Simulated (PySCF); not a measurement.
Gas-phase reaction: C2H5OH + C3H4 (propyne) → HCHO (formaldehyde) + C4H8 (1-butene)

Energies from PySCF, thermal terms from the rigid-rotor harmonic-oscillator model, ideal gas at 1 bar. The comparison is the NASA 1993 polynomial table, which mixes measured and estimated data. S°(298 K) at PBE0/def2-TZVP differs from the NASA 1993 table for C2H5OH (-11 J/mol/K), C4H8 (1-butene) (-15 J/mol/K); whether the harmonic model or the table's entry is off was not settled. † marks an energy on the PBE0/def2-TZVP geometry and frequencies; other levels use their own. MP2 freezes the core. 6-31G* has spherical d functions here. All species are closed-shell singlets. B3LYP is the form with VWN-RPA correlation. No R ln 2 is added for the mirror-image form of C2H5OH. MP2 isn't extrapolated to the basis-set limit; its ΔH°(298 K) is -74.1 kJ in def2-SVP and -54.4 kJ in def2-TZVPP. The harmonic model lacks anharmonicity and excited electronic states, which grow with temperature; levels with a mode under 35 cm⁻¹ are left out. Internal rotation in C2H5OH, C4H8 (1-butene) is treated as a harmonic vibration of one conformer, which makes the entropy rough.

```json
[
 {"level": "table", "ΔH°(298 K), kJ": "-58.7", "minus table": "-", "ΔG°(2500 K), kJ": "-42.8"},
 {"level": "B3LYP/6-31G*", "ΔH°(298 K), kJ": "-88.6", "minus table": "-29.9", "ΔG°(2500 K), kJ": "-64.8"},
 {"level": "BLYP/def2-TZVP†", "ΔH°(298 K), kJ": "-68.4", "minus table": "-9.7", "ΔG°(2500 K), kJ": "-45.1"},
 {"level": "HF/def2-TZVP†", "ΔH°(298 K), kJ": "-68.6", "minus table": "-9.9", "ΔG°(2500 K), kJ": "-45.2"},
 {"level": "M06-2X/def2-TZVP†", "ΔH°(298 K), kJ": "-55.4", "minus table": "3.3", "ΔG°(2500 K), kJ": "-32.1"},
 {"level": "MP2/def2-SVP†", "ΔH°(298 K), kJ": "-74.1", "minus table": "-15.4", "ΔG°(2500 K), kJ": "-50.8"},
 {"level": "PBE/def2-SVP", "ΔH°(298 K), kJ": "-82.8", "minus table": "-24.1", "ΔG°(2500 K), kJ": "-62.2"},
 {"level": "PBE/def2-TZVP†", "ΔH°(298 K), kJ": "-69.5", "minus table": "-10.8", "ΔG°(2500 K), kJ": "-46.2"},
 {"level": "r2SCAN/def2-TZVP†", "ΔH°(298 K), kJ": "-67.9", "minus table": "-9.2", "ΔG°(2500 K), kJ": "-44.6"},
 {"level": "LDA/def2-TZVP†", "ΔH°(298 K), kJ": "-61.5", "minus table": "-2.8", "ΔG°(2500 K), kJ": "-38.1"},
 {"level": "ωB97M-V/def2-TZVP†", "ΔH°(298 K), kJ": "-66.7", "minus table": "-8.0", "ΔG°(2500 K), kJ": "-43.3"},
 {"level": "ωB97X-V/def2-TZVP†", "ΔH°(298 K), kJ": "-71.5", "minus table": "-12.8", "ΔG°(2500 K), kJ": "-48.2"}
]
```
